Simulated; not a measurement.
Job for the program: U-CCSD(T)/cc-pVTZ on C2, a point of a bond scan (R = 3.991 Å).

Input:
```yaml
crystal:
  periodic: [false, false, false]
  atoms:
    - {symbol: C, position_ang: [-0.00000000, -0.00000000, -0.62354277]}
    - {symbol: C, position_ang: [0.00000000, 0.00000000, 3.36713096]}
basis:
  gaussian:
    orbitals: cc-pVTZ
correlation: {method: ccsd_t, electrons: outside_noble_gas}
scf: {omitted_lower_state_checks: [cluster_reference]}
magnetization: {spin_polarized: true, initial_magnetization: 0}
```

It printed:

```
WARN dft: RAYON_NUM_THREADS=1 ignored (pool sized by the plan → 1); use --threads N
Functional definition: HF
these checks for a lower state are left out or cut short: cluster_reference
integrals: 0.04 GiB planned
344 factors; integrals over basis functions are off by at most 5.3e-4 eV
mean field: 0.08 GiB planned
mean field evaluation 1: about -2039.8630 eV, gradient 3.3e0 eV
mean field evaluation 2: about -2039.8616 eV, gradient 3.2e0 eV
mean field evaluation 4: about -2039.9698 eV, gradient 3.3e-1 eV
mean field evaluation 8: about -2039.9714 eV, gradient 2.5e-2 eV
mean field evaluation 16: about -2039.9714 eV, gradient 8.6e-4 eV
mean field evaluation 32: about -2050.0742 eV, gradient 9.9e-3 eV
mean field evaluation 64: about -2050.0766 eV, gradient 2.4e-6 eV
mean field evaluation 96: about -2051.2769 eV, gradient 7.6e-2 eV
mean field evaluation 128: about -2051.2870 eV, gradient 1.7e-6 eV
mean field evaluation 160: about -2051.2869 eV, gradient 1.4e-2 eV
mean field evaluation 192: about -2050.0519 eV, gradient 7.4e-3 eV
mean field evaluation 224: about -2050.0505 eV, gradient 4.3e-2 eV
mean field evaluation 256: about -2050.0740 eV, gradient 5.3e-4 eV
mean field evaluation 288: about -2050.0523 eV, gradient 4.0e-1 eV
mean field evaluation 320: about -2051.2869 eV, gradient 1.7e-3 eV
mean field evaluation 352: about -2051.2199 eV, gradient 3.1e0 eV
mean field evaluation 384: about -2051.2771 eV, gradient 1.2e-2 eV
mean field evaluation 416: about -2045.0717 eV, gradient 5.5e-1 eV
mean field evaluation 448: about -2039.9714 eV, gradient 1.7e-3 eV
mean field -2051.28698960 eV, -75.3834064557 hartree, gradient 1.5e-6 eV, S^2 2.018098; 26 other end points of the search recorded, 0 dependent functions left out
2 core orbitals not correlated
reference -2051.28698960 eV, -75.3834064557 hartree; 4, 4 occupied and 54, 54 virtual orbitals, 344 factors
second order -3.64848684 eV of doubles, -0.00000000 eV of singles
coupled cluster: 0.13 GiB planned
cycle   1  -4.37763455 eV  change   -7.3e-1 eV  update   6.5e-2
cycle   2  -4.71770798 eV  change   -3.4e-1 eV  update   2.9e-2
cycle   3  -4.74746821 eV  change   -3.0e-2 eV  update   7.1e-3
cycle   4  -4.74934480 eV  change   -1.9e-3 eV  update   1.2e-3
cycle   5  -4.74912027 eV  change    2.2e-4 eV  update   3.8e-4
cycle   6  -4.74901238 eV  change    1.1e-4 eV  update   1.8e-4
cycle   7  -4.74908057 eV  change   -6.8e-5 eV  update   1.1e-4
cycle   8  -4.74916640 eV  change   -8.6e-5 eV  update   8.8e-5
cycle   9  -4.74904350 eV  change    1.2e-4 eV  update   5.1e-5
cycle  10  -4.74909815 eV  change   -5.5e-5 eV  update   2.1e-5
cycle  11  -4.74909848 eV  change   -3.3e-7 eV  update   1.3e-5
cycle  12  -4.74911046 eV  change   -1.2e-5 eV  update   8.7e-6
cycle  13  -4.74909903 eV  change    1.1e-5 eV  update   5.3e-6
cycle  14  -4.74909536 eV  change    3.7e-6 eV  update   3.4e-6
coupled cluster: 0.13 GiB planned
perturbative correction -0.11178352 eV, -0.0041079685 hartree
Total energy: -2056.14786848 eV, -75.5620404597 hartree
Checks for a lower state left out: cluster_reference
```

The calculation finished and met its thresholds. Its determinant has ⟨S²⟩ = 2.02, a mixture of spin states.

Cost: very roughly 3 core-seconds.
